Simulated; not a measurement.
Antifluorite Na2Se, treated with r²SCAN0 (plane waves, PAW).

The input as run:

Input:
```yaml
crystal:
  lattice:
    - [0.0, 3.4116, 3.4116]
    - [3.4116, 0.0, 3.4116]
    - [3.4116, 3.4116, 0.0]
  atoms:
    - { symbol: Na, position: [0.25, 0.25, 0.25] }
    - { symbol: Na, position: [0.75, 0.75, 0.75] }
    - { symbol: Se, position: [0.0, 0.0, 0.0] }
basis:
  ecutwfc: 520
  ecutrho_ratio: 4
  xc_grid: 3
kpoints:
  mp_grid: { grid: [6, 6, 6] }
hamiltonian:
  xc: r2scan0
  dispersion: none
  pseudopotentials: { kind: paw }
scf:
  occupations: { method: fermi_dirac, width: 0.01 }
  convergence: { dr2_threshold: 0.0000000003 }
output:
  forces: true
  stress: true
  eigenvalues: true
```

The run printed, among other lines:

```
WARN output.stress: scf.exx.energy_threshold = 1e-6 eV is looser than the 3e-8 eV advised for a stress under a hybrid functional (1e-8 eV for each atom of the …
Crystal: 3 atoms, lattice volume = 79.415 Å³
Basis set: ecut = 520 eV, 2109 PW (Γ), exchange–correlation on 108×108×108 points (27 copies of the dense FFT grid, shifted against one another)
Bands: 21, of which v1, the nominal top of the filled ones, is band 17 counted from 1 (16 counted from 0)
Symmetry: 48 space group operations
Space group: Fm-3m (ITA 225), of the structure as read, at distance tolerance 4.3e-5 Å
k-points: 16 of 216
Functional: x = r2scan, c = r2scan; τ floored in thin density (d = 2e-4 eV/Å³), warm-up for x = 0.75 r2scan + 0.25 exact, c = r2scan; τ floored in thin density (d = 2e-4 eV/Å³)
SCF iter   1: F=—  HF=-8459.141026 eV  |F-HF|=—  |Δ(HF+E_count)|=         —  Δρ=6.56e-3  dr2=1.84e-2  dr2_τ=4.66e-3
SCF iter   2: F=—  HF=-8459.149791 eV  |F-HF|=—  |Δ(HF+E_count)|=   8.76e-3  Δρ=1.57e-3  dr2=1.01e-3  dr2_τ=4.31e-4
  ...
Crystal: 3 atoms, lattice volume = 79.415 Å³
Initial density: handed on by an earlier stage of this run
Functional: x = 0.75 r2scan + 0.25 exact, c = r2scan; τ floored in thin density (d = 2e-4 eV/Å³)
Crystal: 3 atoms, lattice volume = 79.415 Å³
SCF iter   5: F=—  HF=-8458.005803 eV  |F-HF|=—  |Δ(HF+E_count)|=   3.52e-9  Δρ=6.92e-7  dr2=4.55e-10  dr2_τ=1.16e-11
SCF iter   6: F=-8458.005803 eV  HF=-8458.005803 eV  |F-HF|=1.78e-10  |Δ(HF+E_count)|=  2.60e-10  Δρ=2.91e-7  dr2=4.31e-11  dr2_τ=1.01e-11
SCF 3 converged in 6 iterations: F = -8458.005803 eV  dr2 = 4.31e-11
Free energy (F): -8458.005803 eV
Internal energy: -8458.005803 eV  (E = F + TS)
E sigma→0 (E₀):  -8458.005803 eV
Fermi energy:    3.396859 eV
--- Forces (eV/Å), atoms counted from 1 ---
  atom   1  Na     0.00000000     0.00000000     0.00000000
  atom   2  Na    -0.00000000    -0.00000000    -0.00000000
  atom   3  Se    -0.00000000     0.00000000     0.00000000
--- Stress (GPa, compression-positive) ---
       -0.673856      -0.000000       0.000000
        0.000000      -0.673856       0.000000
        0.000000      -0.000000      -0.673856
  P = ⅓ Tr σ = -0.6739 GPa (-6.739 kbar)
```

The PAW data were made under PBE.

Note: cell and atoms aren't relaxed at this level (pressure -0.7 GPa).

The program is a first-principles code.
